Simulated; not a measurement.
Input file:

```yaml
crystal:
  periodic: [false, false, false]
  atoms:
    - {symbol: N, position_ang: [0.000000, 0.000000, 0.000000]}
    - {symbol: N, position_ang: [0.000000, 0.000000, 1.089486]}
basis:
  gaussian: {orbitals: STO-3G}
correlation: {method: fic_mrcisd_q, electrons: valence, active_space: {window: {electrons: 4, orbitals: 4}}}
scf: {omitted_lower_state_checks: [cluster_reference]}
magnetization: {spin_polarized: true, initial_magnetization: 2}
```

```sh
$ dft run in.yaml --threads 1 --pin off --events-out ev --progress --plain --max-ram 2176MiB
```

One thing in this input was set wrong on purpose, beside settings that are merely unusual. What is the gravest fault, and what does the program do?

Active space on unrestricted orbitals. How the run ends: refused.
```
Error: invalid value for `correlation.active_space`: it starts from restricted Hartree–Fock orbitals; set hamiltonian.xc: hf without magnetization.spin_polarized
```

Cost: the run behind this (2 atoms in its input) lasted 0.03 s of wall time on one thread of Intel Xeon 6975P-C. The host was shared, so the time is rough. The program was a development build.
